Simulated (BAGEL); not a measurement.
# HF/6-31G(d) (density fitting with qzvpp-jkfit, spherical functions) run of C3H4F2 (SMILES F[C@@H]1C[C@H]1F)

What is the vertical singlet–triplet gap of C3H4F2 at HF/6-31G* (density fitting with qzvpp-jkfit, spherical functions)? 

The results are computed with BAGEL 1.2.2.

2 further runs of the same task are left out: 2 set aside as unsound or not needed. Runs told in other sessions of the task aren't counted.

### 1 The structure to begin with

C3H4F2 has 9 atoms, charge 0, and is taken as a singlet. As SMILES, `F[C@@H]1C[C@H]1F`. The shape is that of a GFN2-xTB optimisation.

Bond lengths: F1–C2 1.361 Å, C2–C3 1.499 Å, C2–C4 1.493 Å, C3–C4 1.498 Å, C4–F5 1.360 Å, C2–H6 1.082 Å, C3–H7 1.078 Å, C3–H8 1.078 Å, C4–H9 1.082 Å. Some angles: F1–C2–C3 118.3°, F1–C2–C4 117.6°, C3–C2–C4 60.1°, C2–C3–C4 59.8°, C2–C4–C3 60.1°, C2–C4–F5 117.7°, C3–C4–F5 118.3°, F1–C2–H6 110.9°, C3–C2–H6 121.0°, C4–C2–H6 120.7°.

### 2 A single-point energy at HF/6-31G(d) (density fitting with qzvpp-jkfit, spherical functions)

input.json

```json
{ "bagel": [

{
  "title": "molecule",
  "basis": "6-31gs.json",
  "df_basis": "qzvpp-jkfit",
  "angstrom": true,
  "geometry": [
    { "atom": "F", "xyz": [      -0.332250,      -1.328030,      -1.395260 ] },
    { "atom": "C", "xyz": [      -0.048330,      -0.119140,      -0.839440 ] },
    { "atom": "C", "xyz": [       0.797220,      -0.086530,       0.397780 ] },
    { "atom": "C", "xyz": [      -0.671700,       0.198080,       0.479900 ] },
    { "atom": "F", "xyz": [      -1.069820,       1.480150,       0.698190 ] },
    { "atom": "H", "xyz": [       0.049100,       0.643150,      -1.601750 ] },
    { "atom": "H", "xyz": [       1.142820,      -1.024050,       0.803120 ] },
    { "atom": "H", "xyz": [       1.482250,       0.739030,       0.507490 ] },
    { "atom": "H", "xyz": [      -1.349280,      -0.502660,       0.949970 ] }
  ]
},

{
  "title": "hf"
},

{
  "title": "print",
  "file": "orbitals.molden",
  "orbitals": true
}

]}
```

The basis set 6-31G* is read from a file made from the Basis Set Exchange's data (not shown).

Run with:

```bash
$ BAGEL_NUM_THREADS=1 BAGEL input.json > input.out
```

The program printed:

```text
* using 1 threads per process

  ===============================================================
  ===============================================================

  *** Geometry ***

  { "atom" : "F", "xyz" : [     -0.627862,     -2.509613,     -2.636659 ] },
  { "atom" : "C", "xyz" : [     -0.091330,     -0.225142,     -1.586312 ] },
  { "atom" : "C", "xyz" : [      1.506527,     -0.163518,      0.751695 ] },
  { "atom" : "C", "xyz" : [     -1.269329,      0.374317,      0.906880 ] },
  { "atom" : "F", "xyz" : [     -2.021667,      2.797078,      1.319388 ] },
  { "atom" : "H", "xyz" : [      0.092786,      1.215377,     -3.026869 ] },
  { "atom" : "H", "xyz" : [      2.159617,     -1.935174,      1.517677 ] },
  { "atom" : "H", "xyz" : [      2.801047,      1.396564,      0.959017 ] },
  { "atom" : "H", "xyz" : [     -2.549770,     -0.949890,      1.795183 ] },

  Number of auxiliary basis functions:      451

  Since a DF basis is specified, we compute 2- and 3-index integrals:
    o Being stored without compression. Storage requirement is 0.022 GB

  Number of basis functions:       78
  Number of electrons      :       40

    * METHOD: MOLECULE                             0.21

  *** RHF ***

  === Nuclear Repulsion ===
   177.8711566251

      * DIIS with orbital gradients will be used.

  === RHF iteration (6-31gs.json) ===
      0       -314.56547413          0.01928125           0.05
      1       -314.69888615          0.01080032           0.05
      2       -314.74468184          0.00198977           0.05
      3       -314.74671148          0.00050629           0.05
      4       -314.74682942          0.00010764           0.05
      5       -314.74684027          0.00002495           0.05
      6       -314.74684094          0.00000802           0.05
      7       -314.74684098          0.00000256           0.05
      8       -314.74684099          0.00000073           0.05
      9       -314.74684099          0.00000033           0.05
     10       -314.74684099          0.00000011           0.05
     11       -314.74684099          0.00000004           0.05
     12       -314.74684099          0.00000001           0.05
     13       -314.74684099          0.00000000           0.05
    * SCF iteration converged.

    * Permanent dipole moment:
           (   -0.426947,     0.045392,    -0.212153) a.u.

    * METHOD: HF                                   0.86

    * METHOD: PRINT                                0.01

  ===============================================================
```

It took 1.2 s on 1 thread of Arm Neoverse V1, shared host; peak memory 0.1 GiB.

### 3 The triplet at the same level

Edit input.json of step 2 so:

```diff
@@ -20,11 +20,5 @@
 
-{
-  "title": "hf"
-},
+{ "title": "uhf", "nopen": 2 },
 
-{
-  "title": "print",
-  "file": "orbitals.molden",
-  "orbitals": true
-}
+{ "title": "print", "file": "orbitals.molden", "orbitals": true }
```

The basis set 6-31G* is read from a file made from the Basis Set Exchange's data (not shown).

Run with:

```bash
$ BAGEL_NUM_THREADS=1 BAGEL input.json > input.out
```

The program printed:

```text
* using 1 threads per process

  ===============================================================
  ===============================================================

  *** Geometry ***

  { "atom" : "F", "xyz" : [     -0.627862,     -2.509613,     -2.636659 ] },
  { "atom" : "C", "xyz" : [     -0.091330,     -0.225142,     -1.586312 ] },
  { "atom" : "C", "xyz" : [      1.506527,     -0.163518,      0.751695 ] },
  { "atom" : "C", "xyz" : [     -1.269329,      0.374317,      0.906880 ] },
  { "atom" : "F", "xyz" : [     -2.021667,      2.797078,      1.319388 ] },
  { "atom" : "H", "xyz" : [      0.092786,      1.215377,     -3.026869 ] },
  { "atom" : "H", "xyz" : [      2.159617,     -1.935174,      1.517677 ] },
  { "atom" : "H", "xyz" : [      2.801047,      1.396564,      0.959017 ] },
  { "atom" : "H", "xyz" : [     -2.549770,     -0.949890,      1.795183 ] },

  Number of auxiliary basis functions:      451

  Since a DF basis is specified, we compute 2- and 3-index integrals:
    o Being stored without compression. Storage requirement is 0.022 GB

  Number of basis functions:       78
  Number of electrons      :       40

    * METHOD: MOLECULE                             0.21

  *** Open-shell HF ***

  === Nuclear Repulsion ===
   177.8711566251

      * DIIS with orbital gradients will be used.

  === UHF iteration (6-31gs.json) ===
      0       -314.20448344          0.03963926           0.11
      1       -314.34366935          0.02685675           0.11
      2       -314.38974034          0.01811488           0.11
      3       -314.42656510          0.00141708           0.11
      4       -314.42836100          0.00071226           0.11
      5       -314.42892579          0.00034938           0.11
      6       -314.42934057          0.00015159           0.11
      7       -314.42941255          0.00008540           0.11
      8       -314.42944210          0.00003011           0.11
      9       -314.42944399          0.00002085           0.11
     10       -314.42944484          0.00000862           0.11
     11       -314.42944503          0.00000456           0.11
     12       -314.42944507          0.00000302           0.11
     13       -314.42944510          0.00000212           0.11
     14       -314.42944512          0.00000134           0.11
     15       -314.42944513          0.00000098           0.11
     16       -314.42944513          0.00000063           0.11
     17       -314.42944514          0.00000037           0.11
     18       -314.42944514          0.00000017           0.11
     19       -314.42944514          0.00000011           0.11
     20       -314.42944514          0.00000008           0.11
     21       -314.42944514          0.00000005           0.11
     22       -314.42944514          0.00000004           0.11
     23       -314.42944514          0.00000003           0.11
     24       -314.42944514          0.00000002           0.11
     25       -314.42944514          0.00000001           0.10
     26       -314.42944514          0.00000001           0.10
    * SCF iteration converged.

    * S^2 (UHF) is 2.0281

    * Permanent dipole moment:
           (   -0.302269,     0.031113,    -0.151353) a.u.

    * METHOD: UHF                                  3.04

    * METHOD: PRINT                                0.01

  ===============================================================
```

Wall time 3.6 s (1 thread of Arm Neoverse V1, shared host); peak memory 0.1 GiB.

### 4 Results

At HF/6-31G* (density fitting with qzvpp-jkfit, spherical functions):

| quantity | value |
| --- | --- |
| singlet: total energy | -314.74684 Eh |
| singlet: dipole moment | 1.22 D |
| singlet: HOMO energy | -11.68 eV |
| singlet: LUMO energy | 6.01 eV |
| singlet: HOMO–LUMO gap | 17.69 eV |
| triplet: total energy | -314.42945 Eh |
| triplet: dipole moment | 0.86 D |
| triplet: ⟨S²⟩ | 2.028 |
| vertical energy of the triplet above the singlet | 8.637 eV |

What this shows: At this shape the triplet lies 8.64 eV (199 kcal/mol) above the singlet.
